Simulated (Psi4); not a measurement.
**C2H6B (SMILES [CH2]BC) at UB3LYP/6-31G(d) (density fitting with cc-pvdz-jkfit, spherical functions, sweep point 2)**

Aim: the vertical ionisation energy of C2H6B at UB3LYP/6-31G* (density fitting with cc-pvdz-jkfit, spherical functions, sweep point 2), from 2 runs. 

Program for the calculation: Psi4 1.11.

2 further runs of the same task are left out: 2 set aside as unsound or not needed.

**1. The molecule**

C2H6B has 9 atoms, charge 0, and is taken as a doublet. As SMILES, `[CH2]BC`. The coordinates come from a PBE0-D4/def2-TZVP relaxation. This is one conformer, not always the lowest.

Bond lengths: C1–B2 1.531 Å, B2–C3 1.561 Å, C1–H4 1.088 Å, C1–H5 1.087 Å, B2–H6 1.202 Å, C3–H7 1.092 Å, C3–H8 1.097 Å, C3–H9 1.097 Å. Some angles: C1–B2–C3 122.9°, C1–B2–H6 118.3°, C3–B2–H6 118.8°, B2–C1–H4 122.7°, B2–C1–H5 123.3°, B2–C3–H7 115.2°, B2–C3–H8 109.8°, B2–C3–H9 110.0°, H4–C1–H5 113.9°, H7–C3–H8 108.4°.

**2. A single-point energy at UB3LYP/6-31G(d) (density fitting with cc-pvdz-jkfit, spherical functions, sweep point 2)**

Contents of c2h6b.in:

```
memory 1600 MB

molecule geom {
  0 2
  C     -0.840100     0.743300    -1.023500
  B      0.191800     0.540800     0.089100
  C      0.525000    -0.860100     0.691800
  H     -1.406600    -0.078400    -1.457800
  H     -1.074500     1.714900    -1.450600
  H      0.769100     1.506600     0.513000
  H     -0.036500    -1.695300     0.267500
  H      1.596100    -1.069200     0.576400
  H      0.364200    -0.849200     1.777100
  units angstrom
  symmetry c1
}

set basis 6-31G*
set reference uks
set puream true
set scf_type df
set dft_radial_points 99
set dft_spherical_points 590
set df_basis_scf cc-pvdz-jkfit
set maxiter 100

energy_value, wavefunction = energy("b3lyp", return_wfn=True)
```

On the command line:

```sh
$ psi4 -i c2h6b.in -o c2h6b.out -n 1
```

c2h6b.out:

```text
[...]
  Running in c1 symmetry.
[...]
  Nuclear repulsion =   60.660846416013079
[...]
  Multiplicity = 2
[...]
  Nalpha       = 12
  Nbeta        = 11
[...]
    Number of basis functions: 54
[...]
   @DF-UKS iter   1:  -104.35689635569919   -5.02177e-01   1.25974e-02 DIIS/ADIIS
[...]
   @DF-UKS iter   9:  -104.61797383444498   -1.20985e-08   4.21415e-07 DIIS
[...]
   @S^2 Observed:                7.523110924E-01
[...]
    Orbital Energies [Eh]
    ---------------------
    Alpha Occupied:
       1A    -10.191672     2A    -10.141757     3A     -6.727579
       4A     -0.706029     5A     -0.672329     6A     -0.465168
       7A     -0.433213     8A     -0.395605     9A     -0.390183
      10A     -0.328978    11A     -0.305938    12A     -0.257461
    Alpha Virtual:
      13A      0.018067    14A      0.116486    15A      0.137200
      16A      0.149290    17A      0.175506    18A      0.178876
      19A      0.223010    20A      0.293218    21A      0.307897
      22A      0.459846    23A      0.466775    24A      0.484566
      25A      0.499403    26A      0.586118    27A      0.591856
[...]
  @DF-UKS Final Energy:  -104.61797383444498
   => Energetics <=
    Nuclear Repulsion Energy =             60.6608464160130794
    One-Electron Energy =                -258.8721113388224921
    Two-Electron Energy =                 107.4716269084906060
    DFT Exchange-Correlation Energy =     -13.8783358201261677
    Empirical Dispersion Energy =           0.0000000000000000
    VV10 Nonlocal Energy =                  0.0000000000000000
    Total Energy =                       -104.6179738344449817
[...]
 Multipole Moments:
 ------------------------------------------------------------------------------------
     Multipole            Electronic (a.u.)      Nuclear  (a.u.)        Total (a.u.)
 ------------------------------------------------------------------------------------
 L = 1.  Multiply by 2.5417464519 to convert [e a0] to [Debye]
 Dipole X            :         -0.4012460            0.1813188           -0.2199272
 Dipole Y            :          1.3081599           -1.4208773           -0.1127174
 Dipole Z            :         -0.6519126            0.4419178           -0.2099948
 Magnitude           :                                                    0.3243008
[...]
```

Run time: 34 s. Hardware: 1 thread of Intel Xeon at 2.50GHz (Skylake/Cascade Lake), shared host; peak memory 0.97 GiB.

**3. The singlet cation at the same level**

Contents of calc.in:

```
memory 1600 mb

molecule m {
  1 1
  C     -0.840100     0.743300    -1.023500
  B      0.191800     0.540800     0.089100
  C      0.525000    -0.860100     0.691800
  H     -1.406600    -0.078400    -1.457800
  H     -1.074500     1.714900    -1.450600
  H      0.769100     1.506600     0.513000
  H     -0.036500    -1.695300     0.267500
  H      1.596100    -1.069200     0.576400
  H      0.364200    -0.849200     1.777100
  symmetry c1
}

set globals {
  basis                6-31G*
  reference            rks
  puream               true
  scf_type             df
  dft_radial_points    99
  dft_spherical_points 590
  df_basis_scf         cc-pvdz-jkfit
}

E = energy("b3lyp")
```

On the command line:

```sh
$ psi4 calc.in calc.out -n 1
```

calc.out:

```text
[...]
  Running in c1 symmetry.
[...]
  Nuclear repulsion =   60.660846416013079
[...]
  Multiplicity = 1
[...]
  Nalpha       = 11
  Nbeta        = 11
[...]
    Number of basis functions: 54
[...]
   @DF-RKS iter   1:  -104.08124238417160   -2.26523e-01   1.04748e-02 DIIS/ADIIS
[...]
   @DF-RKS iter  10:  -104.25283366099015   -2.75171e-08   4.60175e-07 DIIS
[...]
    Orbital Energies [Eh]
    ---------------------
    Doubly Occupied:
       1A    -10.571380     2A    -10.354023     3A     -6.989276
       4A     -1.004276     5A     -0.897834     6A     -0.748296
       7A     -0.738320     8A     -0.623550     9A     -0.595171
      10A     -0.569973    11A     -0.535290
[...]
  @DF-RKS Final Energy:  -104.25283366099015
   => Energetics <=
    Nuclear Repulsion Energy =             60.6608464160130794
    One-Electron Energy =                -252.7661325684786107
    Two-Electron Energy =                 101.4692350609334142
    DFT Exchange-Correlation Energy =     -13.6167825694580173
    Empirical Dispersion Energy =           0.0000000000000000
    VV10 Nonlocal Energy =                  0.0000000000000000
    Total Energy =                       -104.2528336609901487
[...]
 Multipole Moments:
 ------------------------------------------------------------------------------------
     Multipole            Electronic (a.u.)      Nuclear  (a.u.)        Total (a.u.)
 ------------------------------------------------------------------------------------
 L = 1.  Multiply by 2.5417464519 to convert [e a0] to [Debye]
 Dipole X            :         -1.1259697            0.1813188           -0.9446509
 Dipole Y            :          1.9592011           -1.4208773            0.5383238
 Dipole Z            :         -1.5275440            0.4419178           -1.0856262
 Magnitude           :                                                    1.5364707
[...]
```

Run time: 21 s. Hardware: 1 thread of Intel Xeon at 2.50GHz (Skylake/Cascade Lake), shared host; peak memory 0.97 GiB.

**4. Results**

Level: UB3LYP/6-31G* (density fitting with cc-pvdz-jkfit, spherical functions, sweep point 2).

| quantity | value |
| --- | --- |
| doublet C2H6B: total energy | -104.61797 Eh |
| doublet C2H6B: dipole moment | 0.82 D |
| doublet C2H6B: HOMO energy (highest over α and β) | -7.01 eV |
| doublet C2H6B: LUMO energy (lowest over α and β) | -3.25 eV |
| doublet C2H6B: ⟨S²⟩ | 0.752 |
| singlet cation: total energy | -104.25283 Eh |
| singlet cation: HOMO energy | -14.57 eV |
| singlet cation: LUMO energy | -12.71 eV |
| singlet cation: HOMO–LUMO gap | 1.85 eV |
| vertical ionisation energy (to the singlet cation) | 9.936 eV |

What this shows: The vertical ionisation energy comes to 9.94 eV (229 kcal/mol). Only the singlet of the ionised species was computed; a triplet could lie lower.
